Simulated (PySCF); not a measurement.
# C2H6Al (SMILES [CH2][AlH][CH3]) at UCCSD(T)/6-31G(d) (spherical functions)

What is the vertical doublet–quartet gap of C2H6Al at UCCSD(T)/6-31G* (spherical functions)? 

Program for the calculation: PySCF 2.14.0.

**1. The structure to begin with**

The species is C2H6Al (9 atoms), meant as a doublet with charge 0. As SMILES, `[CH2][AlH][CH3]`. The coordinates come from a PBE0-D4/def2-TZVP relaxation. This is one conformer, not always the lowest.

Bond lengths: C1–Al2 1.929 Å, Al2–C3 1.952 Å, C1–H4 1.090 Å, C1–H5 1.089 Å, Al2–H6 1.591 Å, C3–H7 1.093 Å, C3–H8 1.095 Å, C3–H9 1.096 Å. Some angles: C1–Al2–C3 121.1°, C1–Al2–H6 118.2°, C3–Al2–H6 120.7°, Al2–C1–H4 124.3°, Al2–C1–H5 124.1°, Al2–C3–H7 113.1°, Al2–C3–H8 111.1°, Al2–C3–H9 110.6°, H4–C1–H5 111.6°, H7–C3–H8 108.0°.

**2. The energy at UCCSD(T)/6-31G(d) (spherical functions)**

The input, geometry.xyz:

```xyz
9

C     -1.001700     0.881800    -1.329500
Al     0.228900     0.665000     0.139600
C      0.616200    -1.098800     0.880100
H     -1.528100     0.061200    -1.816400
H     -1.257300     1.842300    -1.775500
H      0.918900     1.966700     0.740100
H      0.137400    -1.910400     0.327000
H      1.694000    -1.291300     0.896200
H      0.280100    -1.162700     1.921100
```

The input, job.py:

```python
# [CH2][AlH][CH3]
from pyscf import gto, scf, cc

mol = gto.Mole()
mol.atom = 'geometry.xyz'
mol.basis = '6-31g*'
mol.charge = 0
mol.max_memory = 1860
mol.spin = 1
mol.verbose = 4
mol.build()

mf = scf.UHF(mol)
mf.conv_tol = 1e-10
mf.kernel()
if not mf.converged:
    mf = mf.newton().run(mf.mo_coeff, mf.mo_occ)

mycc = cc.CCSD(mf, frozen=7)
mycc.kernel()
e_t = mycc.ccsd_t()
e_final = mycc.e_tot + e_t
print('E = %.10f Eh' % e_final)
```

Launch:

```console
$ OMP_NUM_THREADS=1 python job.py
```

Log:

```text
PySCF version 2.14.0

[... 93 lines left out ...]
converged SCF energy = -321.086312683033  <S^2> = 0.75822633  2S+1 = 2.0082095
[... 12 lines left out ...]
Init t2, MP2 energy = -0.286258824601025
[... 14 lines left out ...]
UCCSD converged
[... 2 lines left out ...]
E = -321.4239954878 Eh
```

It took 11 s on 1 thread of Intel Xeon Platinum 8259CL at 2.50GHz (Skylake/Cascade Lake), shared host; peak memory 0.39 GiB.

**3. The quartet, same level**

The input, mol.xyz:

```xyz
9
C2H6Al
C     -1.001700     0.881800    -1.329500
Al     0.228900     0.665000     0.139600
C      0.616200    -1.098800     0.880100
H     -1.528100     0.061200    -1.816400
H     -1.257300     1.842300    -1.775500
H      0.918900     1.966700     0.740100
H      0.137400    -1.910400     0.327000
H      1.694000    -1.291300     0.896200
H      0.280100    -1.162700     1.921100
```

The input, calc.py:

```python
from pyscf import gto, cc

mol = gto.M(
    atom='mol.xyz',
    max_memory=1860,
    charge=0,
    spin=3,
    verbose=4,
    basis='6-31g*',
)

mf = mol.UHF()
mf.conv_tol = 1e-10
mf.kernel()
if not mf.converged:
    mf = mf.newton().run(mf.mo_coeff, mf.mo_occ)

mycc = cc.CCSD(mf, frozen=7)
mycc.kernel()
e_t = mycc.ccsd_t()
e_final = mycc.e_tot + e_t
print('E(%s) = %.9f' % ('CCSD(T)', e_final))
```

Launch:

```console
$ OMP_NUM_THREADS=1 python calc.py
```

Log:

```text
PySCF version 2.14.0

[... 44 lines left out ...]
WARN: HOMO 0.0558944995494985 >= LUMO -0.297623641992086
[... 5 lines left out ...]
WARN: HOMO -0.144415127207064 >= LUMO -0.167253555582619
[... 78 lines left out ...]
converged SCF energy = -320.870305904233  <S^2> = 3.7756019  2S+1 = 4.0127805
[... 12 lines left out ...]
Init t2, MP2 energy = -0.270328235308653
[... 25 lines left out ...]
UCCSD converged
[... 2 lines left out ...]
E(CCSD(T)) = -321.203048455
```

Wall time 16 s (1 thread of Intel Xeon Platinum 8259CL at 2.50GHz (Skylake/Cascade Lake), shared host); peak memory 0.4 GiB.

**4. Outcome**

Level: UCCSD(T)/6-31G* (spherical functions), 7 core orbitals frozen.

| quantity | value |
| --- | --- |
| doublet: total energy | -321.42400 Eh |
| doublet: dipole moment (Hartree–Fock density) | 0.67 D |
| doublet: HOMO energy (Hartree–Fock orbitals) (highest over α and β) | -10.24 eV |
| doublet: LUMO energy (Hartree–Fock orbitals) (lowest over α and β) | 1.09 eV |
| doublet: correlation energy (7 core orbitals frozen) | -337.7 mEh |
| doublet: (T) correction | -7.72 mEh |
| doublet: ⟨S²⟩ of the reference determinant | 0.758 |
| doublet: T1 diagnostic | 0.012 |
| quartet: total energy | -321.20305 Eh |
| quartet: dipole moment (Hartree–Fock density) | 5.13 D |
| quartet: HOMO energy (Hartree–Fock orbitals) (highest over α and β) | -4.02 eV |
| quartet: LUMO energy (Hartree–Fock orbitals) (lowest over α and β) | -2.11 eV |
| quartet: correlation energy (7 core orbitals frozen) | -332.7 mEh |
| quartet: (T) correction | -8.82 mEh |
| quartet: ⟨S²⟩ of the reference determinant | 3.776 |
| quartet: T1 diagnostic | 0.042 |
| vertical energy of the quartet above the doublet | 6.012 eV |

What this shows: At this shape the quartet lies 6.01 eV (139 kcal/mol) above the doublet. The triples (doublet) make up 2.3 % of the correlation energy. The triples (quartet) make up 2.7 % of the correlation energy.
